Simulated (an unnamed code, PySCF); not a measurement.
Gas-phase reaction in SMILES: F[C](F)F -> F[C-](F)F (an electron is taken up)
Structures are relaxed separately at B3LYP-D3(BJ)/def2-TZVP in the unnamed code.
Geometry of the first species:
```
C
F 1 1.3212
F 1 1.3212 2 111.37
F 1 1.3212 2 111.37 3 -124.97
```
Charge 0, spin multiplicity 2.

Property: adiabatic electron affinity (electronic energy difference), positive where the reaction releases energy, in eV. Valence correlation only, unless marked. Open shells are spin-unrestricted. No spin-orbit coupling. Non-relativistic unless marked X2C. Anions need diffuse functions: aug- sets have them; def2-D sets add few; the other sets have none. CBS marks a two-point X^-3 extrapolation of the correlation energy; Hartree-Fock from the larger set. [CCSD(T)-MP2]/basis is that difference in the basis named.

```json
[
 {"level": "HF/6-31G*", "program": "unnamed code", "adiabatic electron affinity (eV)": "-0.37"},
 {"level": "HF/def2-TZVPD", "program": "PySCF", "adiabatic electron affinity (eV)": "0.16"}
]
```

**Question.** Estimate the value at RI-MP2/CBS(aug-cc-pVTZ,aug-cc-pVQZ)+[CCSD(T)-MP2]/aug-cc-pVTZ as computed with the unnamed code.

**Answer.** 1.73 eV, so HF/def2-TZVPD differs from it by -1.57 eV.
